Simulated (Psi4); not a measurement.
# U-wB97X-D/def2-QZVPP (density fitting, sweep point 12) run of C2H2F (SMILES C=[C]F)

Aim: the vertical electron affinity of C2H2F at U-wB97X-D/def2-QZVPP (density fitting, sweep point 12), from 2 runs. Input form: a Python script.

Program for the calculation: Psi4 1.11.

## (1) The molecule

The species is C2H2F (5 atoms), meant as a doublet with charge 0. SMILES: `C=[C]F`. The coordinates come from a PBE0-D4/def2-TZVP relaxation.

Bond lengths: C1–C2 1.309 Å, C2–F3 1.302 Å, C1–H4 1.087 Å, C1–H5 1.080 Å. Angles: C1–C2–F3 130.3°, C2–C1–H4 120.7°, C2–C1–H5 119.9°, H4–C1–H5 119.4°.

## (2) A single-point energy at U-wB97X-D/def2-QZVPP (density fitting, sweep point 12)

Input file run.py:

```python
import psi4

psi4.set_memory(1600000000)
psi4.set_num_threads(1)
psi4.set_output_file('run.log', False)

m = psi4.geometry("""
0 2
C      0.488200    -0.200400     0.008400
C     -0.592700     0.393700     0.447100
F     -1.725600     0.629500    -0.148900
H      0.534700    -0.590400    -1.005400
H      1.345200    -0.306200     0.657500
symmetry c1
""")

psi4.set_options({
    'basis': 'def2-QZVPP',
    'reference': 'uks',
    'puream': True,
    'scf_type': 'df',
    'dft_radial_points': 99,
    'dft_spherical_points': 590,
    'maxiter': 150,
})

e_tot, wfn = psi4.energy('wb97x-d', return_wfn=True)
print(f'wb97x-d energy: {e_tot:.10f} Eh')
for k, v in sorted(psi4.core.scalar_variables().items()):
    print(f'{k:45s} {v:18.10f}')
```

Launch:

```
$ python run.py
```

run.log:

```text
h
    h
    h

    -----------------------------------------------------------------------

    Memory:     1.5 GiB
    Threads:    1
                ecpint, einsums, f̶o̶r̶t̶e̶, gauxc, gcp, g̶d̶m̶a̶, geometric, g̶p̶u̶_̶d̶f̶c̶c̶,
                i̶n̶t̶e̶g̶r̶a̶t̶o̶r̶x̶x̶, i̶p̶i̶, libefp, m̶d̶i̶, m̶p̶2̶d̶, m̶r̶c̶c̶, ooo,
                o̶p̶e̶n̶f̶e̶r̶m̶i̶o̶n̶p̶s̶i̶4̶, pcmsolver, p̶s̶i̶4̶f̶o̶c̶k̶c̶i̶, p̶s̶i̶x̶a̶s̶,
                p̶y̶e̶i̶n̶s̶u̶m̶s̶, r̶e̶s̶p̶, s̶i̶m̶i̶n̶t̶, s̶n̶s̶m̶p̶2̶,
                v̶2̶r̶d̶m̶_̶c̶a̶s̶s̶c̶f̶

   => Loading Basis Set <=

    Name: DEF2-QZVPP
    Role: ORBITAL
    Keyword: BASIS

   => WB97X-D: Empirical Dispersion <=

    Chai and Head-Gordon Dispersion Correction

        s6 =       1.000000

         ---------------------------------------------------------
                                   SCF
                              UKS Reference
                        1 Threads,   1525 MiB Core
         ---------------------------------------------------------

  ==> Geometry <==

    Molecular point group: c1
    Full point group: C1

    Geometry (in Angstrom), charge = 0, multiplicity = 2:

       Center              X                  Y                   Z               Mass
    ------------   -----------------  -----------------  -----------------  -----------------
         C            1.202266650637    -0.497540068670    -0.042395591075    12.000000000000
         C            0.121366650637     0.096559931330     0.396304408925    12.000000000000
         F           -1.011533349363     0.332359931330    -0.199695591075    18.998403162730
         H            1.248766650637    -0.887540068670    -1.056195591075     1.007825032230
         H            2.059266650637    -0.603340068670     0.606704408925     1.007825032230

  Running in c1 symmetry.

  Rotational constants: A =      3.88449  B =      0.34426  C =      0.31623 [cm^-1]
  Rotational constants: A = 116454.21470  B =  10320.62479  C =   9480.43208 [MHz]
  Nuclear repulsion =   60.961139739115154

  Charge       = 0
  Multiplicity = 2
  Electrons    = 23
  Nalpha       = 12
  Nbeta        = 11

  ==> Algorithm <==

  SCF Algorithm Type is DF.
  DIIS enabled.
  MOM disabled.
  Fractional occupation disabled.
  Guess Type is SAD.
  Energy threshold   = 1.00e-06
  Density threshold  = 1.00e-06
  Integral threshold = 1.00e-12

  ==> Primary Basis <==

  Basis Set: DEF2-QZVPP
    Blend: DEF2-QZVPP
    Number of shells: 71
    Number of basis functions: 231
    Number of Cartesian functions: 286
    Spherical Harmonics?: true
    Max angular momentum: 4

  ==> DFT Potential <==

   => LibXC <=

    Version 7.1.2

   => Composite Functional: WB97X-D <=

    wB97X-D Hyb-GGA Exchange-Correlation Functional

    Deriv               =              1
    GGA                 =           TRUE
    Meta                =          FALSE

    Exchange Hybrid     =           TRUE
    MP2 Hybrid          =          FALSE

   => Exchange-Correlation Functionals <=

    1.0000   wB97X-D range-separated functional

   => Exact (HF) Exchange <=

    0.7780            HF,LR [omega = 0.2000]
    0.2220               HF

   => LibXC Density Thresholds  <==

    XC_HYB_GGA_XC_WB97X_D:  1.00E-14

   => Molecular Quadrature <=

    Radial Scheme          =       TREUTLER
    Pruning Scheme         =           NONE
    Nuclear Scheme         =       TREUTLER

    Blocking Scheme        =         OCTREE
    BS radius alpha        =              1
    Pruning alpha          =              1
    Radial Points          =             99
    Spherical Points       =            590
    Total Points           =         282120
    Total Blocks           =           2097
    Max Points             =            256
    Max Functions          =            230
    Weights Tolerance      =       1.00E-15

   => Loading Basis Set <=

    Name: (DEF2-QZVPP AUX)
    Role: JKFIT
    Keyword: DF_BASIS_SCF

  ==> Integral Setup <==

  DFHelper Memory: AOs need 0.317 GiB; user supplied 0.317 GiB.
  SCF_SUBTYPE=INCORE selected. In-core MEM_DF algorithm will be used.
  Using in-core AOs.

  ==> MemDFJK: Density-Fitted J/K Matrices <==

    J tasked:                   Yes
    K tasked:                   Yes
    wK tasked:                  Yes
    Omega:                2.000E-01
    Memory [MiB]:               324
    Algorithm:                 Core
    Schwarz Cutoff:           1E-12
    Mask sparsity (%):       2.6161
    Fitting Condition:        1E-10

   => Auxiliary Basis Set <=

  Basis Set: (DEF2-QZVPP AUX)
    Blend: DEF2-UNIVERSAL-JKFIT
    Number of shells: 87
    Number of basis functions: 263
    Number of Cartesian functions: 311
    Spherical Harmonics?: true
    Max angular momentum: 4

  Cached 50.0% of DFT collocation blocks in 0.733 [GiB].

  Minimum eigenvalue in the overlap matrix is 9.1078771264E-05.
  Reciprocal condition number of the overlap matrix is 1.1392302212E-05.
    Using symmetric orthogonalization.

  ==> Pre-Iterations <==

  SCF Guess: Superposition of Atomic Densities via on-the-fly atomic UHF (no occupation information).

   -------------------------
    Irrep   Nso     Nmo
   -------------------------
     A        231     231
   -------------------------
    Total     231     231
   -------------------------

  ==> Iterations <==

                           Total Energy        Delta E     RMS |[F,P]|

   @DF-UKS iter SAD:  -176.51913927369299   -1.76519e+02   0.00000e+00
   @DF-UKS iter   1:  -177.01637129897827   -4.97232e-01   2.46140e-03 DIIS/ADIIS
   @DF-UKS iter   2:  -177.06134902313619   -4.49777e-02   2.00611e-03 DIIS/ADIIS
   @DF-UKS iter   3:  -177.16303271639308   -1.01684e-01   3.73891e-04 DIIS/ADIIS
   @DF-UKS iter   4:  -177.16632105533427   -3.28834e-03   1.00801e-04 DIIS/ADIIS
   @DF-UKS iter   5:  -177.16668675819508   -3.65703e-04   4.32444e-05 DIIS
   @DF-UKS iter   6:  -177.16676781749797   -8.10593e-05   2.20638e-05 DIIS
   @DF-UKS iter   7:  -177.16681455296131   -4.67355e-05   1.05124e-05 DIIS
   @DF-UKS iter   8:  -177.16684208112912   -2.75282e-05   5.40225e-06 DIIS
   @DF-UKS iter   9:  -177.16685106768855   -8.98656e-06   1.99934e-06 DIIS
   @DF-UKS iter  10:  -177.16685214589057   -1.07820e-06   4.19901e-07 DIIS
   @DF-UKS iter  11:  -177.16685216723320   -2.13426e-08   1.13343e-07 DIIS
  Energy and wave function converged.

  ==> Post-Iterations <==

   Electrons on quadrature grid:
      Nalpha   =   12.0000000317 ; deviation = 3.174e-08
      Nbeta    =   11.0000000472 ; deviation = 4.718e-08
      Ntotal   =   23.0000000789 ; deviation = 7.892e-08

   @Spin Contamination Metric:   1.267410607E-02
   @S^2 Expected:                7.500000000E-01
   @S^2 Observed:                7.626741061E-01
   @S   Expected:                5.000000000E-01
   @S   Observed:                5.000000000E-01

    Orbital Energies [Eh]
    ---------------------

    Alpha Occupied:

       1A    -24.865893     2A    -10.402975     3A    -10.298641
       4A     -1.383221     5A     -0.886929     6A     -0.723254
       7A     -0.616124     8A     -0.598265     9A     -0.596773
      10A     -0.521086    11A     -0.366607    12A     -0.354279

    Alpha Virtual:

      13A      0.073821    14A      0.111119    15A      0.132190
      16A      0.155493    17A      0.185432    18A      0.199177
      19A      0.217644    20A      0.269584    21A      0.270770
      22A      0.310767    23A      0.325068    24A      0.408616
      25A      0.433569    26A      0.434419    27A      0.445387
      28A      0.467891    29A      0.513588    30A      0.526911
      31A      0.566653    32A      0.616485    33A      0.646479
      34A      0.686650    35A      0.712794    36A      0.727915
      37A      0.758178    38A      0.806398    39A      0.812068
      40A      0.823021    41A      0.882952    42A      0.906498
      43A      0.926610    44A      0.937535    45A      0.941321
      46A      0.990070    47A      1.012047    48A      1.047433
      49A      1.082857    50A      1.136706    51A      1.167501
      52A      1.200658    53A      1.282871    54A      1.431685
      55A      1.499617    56A      1.502722    57A      1.581585
      58A      1.679556    59A      1.691663    60A      1.707525
      61A      1.735961    62A      1.736107    63A      1.795502
      64A      1.824114    65A      1.838477    66A      1.882571
      67A      1.889643    68A      1.948025    69A      1.964432
      70A      1.989714    71A      2.004295    72A      2.033180
      73A      2.092077    74A      2.105138    75A      2.130471
      76A      2.152976    77A      2.222963    78A      2.282153
      79A      2.302056    80A      2.325060    81A      2.373221
      82A      2.408473    83A      2.411582    84A      2.486813
      85A      2.509705    86A      2.545927    87A      2.570241
      88A      2.612378    89A      2.631743    90A      2.681233
      91A      2.742580    92A      2.759572    93A      2.819919
      94A      2.863819    95A      2.955603    96A      3.040308
      97A      3.102750    98A      3.195503    99A      3.335293
     100A      3.338965   101A      3.474664   102A      3.520841
     103A      3.534867   104A      3.609995   105A      3.746356
     106A      3.768206   107A      3.814477   108A      3.881590
     109A      4.040657   110A      4.145042   111A      4.186874
     112A      4.216851   113A      4.403323   114A      4.408281
     115A      4.532375   116A      4.659826   117A      4.730099
     118A      4.788403   119A      4.879890   120A      4.909917
     121A      5.059700   122A      5.061512   123A      5.094190
     124A      5.104703   125A      5.207175   126A      5.291475
     127A      5.295230   128A      5.365885   129A      5.436960
     130A      5.503081   131A      5.520031   132A      5.544385
     133A      5.581415   134A      5.646030   135A      5.686609
     136A      5.798419   137A      5.830075   138A      5.840336
     139A      5.931740   140A      5.940763   141A      5.966251
     142A      6.009641   143A      6.036697   144A      6.060231
     145A      6.064373   146A      6.095684   147A      6.139338
     148A      6.162830   149A      6.200730   150A      6.227178
     151A      6.279543   152A      6.330813   153A      6.346065
     154A      6.394759   155A      6.407474   156A      6.465369
     157A      6.583768   158A      6.612222   159A      6.647335
     160A      6.683044   161A      6.808220   162A      6.869792
     163A      6.900880   164A      6.903447   165A      7.005993
     166A      7.058267   167A      7.176760   168A      7.352763
     169A      7.444447   170A      7.530443   171A      7.557004
     172A      7.592839   173A      7.613688   174A      7.654170
     175A      7.692462   176A      7.726841   177A      7.779953
     178A      7.883830   179A      7.959555   180A      8.106431
     181A      8.150781   182A      8.242175   183A      8.299064
     184A      8.352806   185A      8.416773   186A      8.451953
     187A      8.530691   188A      8.701581   189A      8.769366
     190A      8.851836   191A      9.016470   192A      9.203414
     193A      9.479166   194A      9.730671   195A      9.744403
     196A      9.934632   197A      9.957657   198A     10.022055
     199A     10.572562   200A     10.823082   201A     10.857322
     202A     11.448255   203A     11.448406   204A     11.491355
     205A     11.497043   206A     11.691931   207A     11.881782
     208A     11.917030   209A     12.274496   210A     12.342049
     211A     12.512626   212A     13.025185   213A     14.619518
     214A     14.623365   215A     14.929316   216A     14.931122
     217A     14.951188   218A     15.663788   219A     15.753139
     220A     15.901995   221A     15.919300   222A     16.225694
     223A     16.381584   224A     16.714338   225A     16.968850
     226A     27.966294   227A     29.095008   228A     54.603205
     229A    147.035953   230A    148.236016   231A    285.729851

    Beta Occupied:

       1A    -24.861604     2A    -10.389068     3A    -10.298544
       4A     -1.371310     5A     -0.869625     6A     -0.707614
       7A     -0.590306     8A     -0.589075     9A     -0.573980
      10A     -0.512823    11A     -0.358121

    Beta Virtual:

      12A     -0.029958    13A      0.093863    14A      0.114699
      15A      0.140929    16A      0.160478    17A      0.196690
      18A      0.199204    19A      0.230810    20A      0.274276
      21A      0.274524    22A      0.322036    23A      0.328802
      24A      0.411314    25A      0.434095    26A      0.440310
      27A      0.456986    28A      0.477578    29A      0.525425
      30A      0.527742    31A      0.574216    32A      0.623292
      33A      0.653478    34A      0.697346    35A      0.718064
      36A      0.731167    37A      0.768296    38A      0.814980
      39A      0.820876    40A      0.823442    41A      0.885027
      42A      0.913806    43A      0.932269    44A      0.942089
      45A      0.956607    46A      0.994806    47A      1.014250
      48A      1.049339    49A      1.085548    50A      1.138132
      51A      1.171800    52A      1.202904    53A      1.283966
      54A      1.434123    55A      1.504055    56A      1.505433
      57A      1.584859    58A      1.688001    59A      1.697514
      60A      1.714049    61A      1.746988    62A      1.747624
      63A      1.805900    64A      1.826311    65A      1.850391
      66A      1.887263    67A      1.897626    68A      1.954119
      69A      1.974722    70A      1.999517    71A      2.027931
      72A      2.051777    73A      2.108512    74A      2.119451
      75A      2.138296    76A      2.158744    77A      2.229622
      78A      2.301409    79A      2.307538    80A      2.344558
      81A      2.385939    82A      2.420860    83A      2.422356
      84A      2.493005    85A      2.519667    86A      2.555684
      87A      2.574493    88A      2.617825    89A      2.635810
      90A      2.688865    91A      2.749098    92A      2.768918
      93A      2.823703    94A      2.875007    95A      2.961795
      96A      3.048826    97A      3.108930    98A      3.203782
      99A      3.342407   100A      3.343230   101A      3.487198
     102A      3.520471   103A      3.542365   104A      3.623107
     105A      3.751395   106A      3.770720   107A      3.820840
     108A      3.892133   109A      4.047827   110A      4.152097
     111A      4.193508   112A      4.223343   113A      4.410196
     114A      4.419856   115A      4.546120   116A      4.671066
     117A      4.753882   118A      4.802318   119A      4.902603
     120A      4.935268   121A      5.067505   122A      5.074606
     123A      5.108591   124A      5.114909   125A      5.216967
     126A      5.304868   127A      5.307455   128A      5.370522
     129A      5.451191   130A      5.517237   131A      5.535756
     132A      5.562179   133A      5.588342   134A      5.653255
     135A      5.692882   136A      5.815100   137A      5.844926
     138A      5.850707   139A      5.949965   140A      5.966344
     141A      5.999818   142A      6.037488   143A      6.056954
     144A      6.086072   145A      6.098170   146A      6.115048
     147A      6.168528   148A      6.189029   149A      6.223306
     150A      6.241974   151A      6.309855   152A      6.361978
     153A      6.362886   154A      6.405472   155A      6.419861
     156A      6.484124   157A      6.596252   158A      6.632604
     159A      6.656222   160A      6.688920   161A      6.823830
     162A      6.882659   163A      6.909454   164A      6.929590
     165A      7.021251   166A      7.063095   167A      7.198496
     168A      7.356862   169A      7.460801   170A      7.542590
     171A      7.565199   172A      7.595914   173A      7.628704
     174A      7.664419   175A      7.704359   176A      7.738148
     177A      7.793188   178A      7.890831   179A      7.974144
     180A      8.116612   181A      8.166106   182A      8.251122
     183A      8.304867   184A      8.359530   185A      8.423203
     186A      8.460634   187A      8.534070   188A      8.707684
     189A      8.775379   190A      8.867093   191A      9.027143
     192A      9.207671   193A      9.485703   194A      9.741259
     195A      9.761119   196A      9.937629   197A      9.965952
     198A     10.023126   199A     10.592889   200A     10.828973
     201A     10.865718   202A     11.454614   203A     11.454623
     204A     11.495976   205A     11.501954   206A     11.694467
     207A     11.887954   208A     11.923006   209A     12.280061
     210A     12.351996   211A     12.522626   212A     13.027960
     213A     14.629618   214A     14.633454   215A     14.938211
     216A     14.938374   217A     14.961465   218A     15.669472
     219A     15.763937   220A     15.914584   221A     15.932122
     222A     16.232022   223A     16.395382   224A     16.722544
     225A     16.979570   226A     27.982783   227A     29.098371
     228A     54.608232   229A    147.046816   230A    148.238782
     231A    285.731048

    Final Occupation by Irrep:
              A
    DOCC [    11 ]
    SOCC [     1 ]
    NA   [    12 ]
    NB   [    11 ]

  @DF-UKS Final Energy:  -177.16685216723320

   => Energetics <=

    Nuclear Repulsion Energy =             60.9611397391151542
    One-Electron Energy =                -363.0885152321015426
    Two-Electron Energy =                 140.2692227312186617
    DFT Exchange-Correlation Energy =     -15.3081714094845953
    Empirical Dispersion Energy =          -0.0005279959808498
    VV10 Nonlocal Energy =                  0.0000000000000000
    Total Energy =                       -177.1668521672332020

  UHF NO Occupations:
  HONO-2 :   10  A 1.9993160
  HONO-1 :   11  A 1.9947126
  HONO-0 :   12  A 1.0000000
  LUNO+0 :   13  A 0.0052874
  LUNO+1 :   14  A 0.0006840
  LUNO+2 :   15  A 0.0001637
  LUNO+3 :   16  A 0.0001031

Computation Completed

Properties will be evaluated at   0.000000,   0.000000,   0.000000 [a0]

Properties computed using the SCF density matrix

 Multipole Moments:

 ------------------------------------------------------------------------------------
     Multipole            Electronic (a.u.)      Nuclear  (a.u.)        Total (a.u.)
 ------------------------------------------------------------------------------------

 L = 1.  Multiply by 2.5417464519 to convert [e a0] to [Debye]
 Dipole X            :         -3.7166002            4.0554146            0.3388143
 Dipole Y            :          1.5399310           -1.7111878           -0.1712568
 Dipole Z            :          0.1362923           -0.2330006           -0.0967083
 Magnitude           :                                                    0.3917608

 ------------------------------------------------------------------------------------

	total time  =         50 seconds =       0.83 minutes
```

On the terminal:

```text
wb97x-d energy: -177.1668521672 Eh
CURRENT ENERGY                                   -177.1668521672
CURRENT REFERENCE ENERGY                         -177.1668521672
DD SOLVATION ENERGY                                 0.0000000000
DFT FUNCTIONAL TOTAL ENERGY                      -177.1663241713
DFT TOTAL ENERGY                                 -177.1668521672
DFT VV10 ENERGY                                     0.0000000000
DFT XC ENERGY                                     -15.3081714095
DISPERSION CORRECTION ENERGY                       -0.0005279960
GRID ELECTRONS ALPHA                               12.0000000317
GRID ELECTRONS BETA                                11.0000000472
GRID ELECTRONS TOTAL                               23.0000000789
NUCLEAR REPULSION ENERGY                           60.9611397391
ONE-ELECTRON ENERGY                              -363.0885152321
PCM POLARIZATION ENERGY                             0.0000000000
PE ENERGY                                           0.0000000000
SCF ITERATION ENERGY                             -177.1668521672
SCF ITERATIONS                                     11.0000000000
SCF TOTAL ENERGY                                 -177.1668521672
TWO-ELECTRON ENERGY                               140.2692227312
WB97X-D DISPERSION CORRECTION ENERGY               -0.0005279960
XC GRID RADIAL POINTS                              99.0000000000
XC GRID SPHERICAL POINTS                          590.0000000000
XC GRID TOTAL POINTS                           282120.0000000000
```

Wall time 51 s (1 thread of Intel Xeon Platinum 8488C (Sapphire Rapids), shared host); peak memory 1.3 GiB.

(Part 1 of 2 ends here.)
